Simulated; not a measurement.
Consider vertical energies of changing the electron count of C₂H₃FO₂, SMILES O=COCF (unnamed code through its Python package).

`ip_c2h3fo2.py`
```python
# -*- coding: utf-8 -*-
import dft as az
from ase import Atoms

BASIS = 'def2-SVPD'
XC = 'pbe'
VDW = 'd3bj'


def energy(molecule, charge=0, unpaired=0):
    calc = molecule.calculation().basis(gaussian=BASIS).functional(XC, dispersion=VDW)
    if charge:
        calc = calc.charge(charge)
    if unpaired:
        calc = calc.spin('collinear', total=unpaired)
    report = calc.run(threads=1, pin='off').report
    if report['published_state_doubts']:
        print('  doubts:', report['published_state_doubts'])
    return report['free_energy_ev']


def main():
    atoms = Atoms(['O', 'C', 'O', 'C', 'F', 'H', 'H', 'H'], positions=[
        [0.5737, -0.7626, 1.587],
        [0.3586, 0.4255, 1.1881],
        [-0.0797, 0.8104, -0.0546],
        [-0.2109, -0.289, -0.8976],
        [-0.6849, 0.2074, -2.1047],
        [0.5318, 1.3389, 1.8066],
        [0.6568, -0.8725, -1.0626],
        [-1.0532, -0.9152, -0.5179],
    ])
    system = az.Crystal.molecule_from_ase(atoms)

    parent = energy(system, 0, 0)
    cation = energy(system, 1, 1)
    print(f'E(N)   = {parent:.5f} eV')
    print(f'E(N-1) = {cation:.5f} eV  (1 unpaired)')
    print(f'vertical ionisation energy {cation - parent:.3f} eV')
    anion = energy(system, -1, 1)
    print(f'E(N+1) = {anion:.5f} eV  (1 unpaired)')
    print(f'vertical electron affinity {parent - anion:.3f} eV' + ('' if anion < parent else ' (unbound in this basis)'))
    print(f'fundamental gap IP - EA = {cation + anion - 2 * parent:.3f} eV')


if __name__ == '__main__':
    main()
```

What does it cost to change the electron count at this fixed geometry?

At this unrelaxed geometry removing an electron costs 11.04 eV and an added one is unbound in this basis (by 1.02 eV).

The output:

Running `python ip_c2h3fo2.py` prints:
```text
E(N)   = -8918.01530 eV
E(N-1) = -8906.97734 eV  (1 unpaired)
vertical ionisation energy 11.038 eV
E(N+1) = -8916.99431 eV  (1 unpaired)
vertical electron affinity -1.021 eV (unbound in this basis)
fundamental gap IP - EA = 12.059 eV
```

What to keep in mind:
- Total energies depend on the basis set; only differences at equal settings carry meaning.
- The geometry is a force-field or estimated start, not a minimum of this method, and the basis set is short of its limit. All parts are taken at fixed geometry, without zero-point energy. At an unrelaxed start these energies can be a whole eV from those at the minimum, and a small affinity can change sign.
- A negative electron affinity means that the anion is unbound here; its size hangs on the basis and tends to about zero as the basis grows, and so does its part in any gap built on it.
- Hardware and time: 36 s on 1 thread of Arm Neoverse V2 (shared host), peak memory 0.4 GiB.
